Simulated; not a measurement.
Species: trimethoxy(methyl)silane, C$_{4}$H$_{12}$O$_{3}$Si, charge 0, multiplicity 1. 
Structure (B3LYP-D3(BJ)/def2-TZVP minimum search):
```xyz
20

Si    -0.0090    -0.0025    -0.1041
C     -0.1701    -0.0472    -1.9579
O     -1.2858    -0.7276     0.6136
C     -2.6245    -0.2658     0.5712
O      0.0652     1.5362     0.4417
C      1.1146     2.4515     0.1809
O      1.3458    -0.7739     0.3861
C      1.5969    -2.1615     0.2501
H     -1.0910     0.4399    -2.2858
H     -0.1878    -1.0745    -2.3278
H      0.6660     0.4648    -2.4390
H     -3.0095    -0.2500    -0.4535
H     -3.2377    -0.9480     1.1600
H     -2.7066     0.7385     0.9942
H      2.0700     2.0676     0.5471
H      0.8878     3.3842     0.6972
H      1.2053     2.6610    -0.8898
H      1.6178    -2.4626    -0.8023
H      2.5713    -2.3749     0.6896
H      0.8374    -2.7504     0.7702
```
Charge 0, spin multiplicity 1.


Quantity: enthalpy of formation at 298 K (from the atomisation energy, B3LYP-D3(BJ)/def2-TZVP harmonic zero-point and thermal terms from the program, and the atoms' enthalpies of formation in the G2/97 table, which holds older values for B and Si; no spin-orbit terms, and no core term in the frozen-core levels), in kcal/mol. Valence correlation only, unless marked. UHF or UKS for open shells. Spin-orbit coupling is left out. Non-relativistic. The coupled-cluster limit lacks core correlation, which all-electron functionals hold. CBS marks a two-point X^-3 extrapolation of the correlation energy; Hartree-Fock from the larger set. [CCSD(T)-MP2]/basis is that difference in the basis named.

```tsv
level	program	enthalpy of formation at 298 K (kcal/mol)
B97M-V/def2-TZVPD	unnamed code	-219.6
BHLYP-D3(BJ)/def2-TZVPD	unnamed code + dftd3	-169.8
LC-wPBE-D4/def2-TZVPD	unnamed code + dftd4	-225.8
B2GP-PLYP/def2-TZVPD	unnamed code	-194.2
PBE-QIDH/def2-TZVPD	unnamed code	-201.8
RI-MP2/CBS(aug-cc-pV(T+d)Z,aug-cc-pV(Q+d)Z)	unnamed code	-258.0
RI-MP2/CBS(cc-pV(T+d)Z,cc-pV(Q+d)Z)+[CCSD(T)-MP2]/cc-pV(T+d)Z	unnamed code	-227.6
```
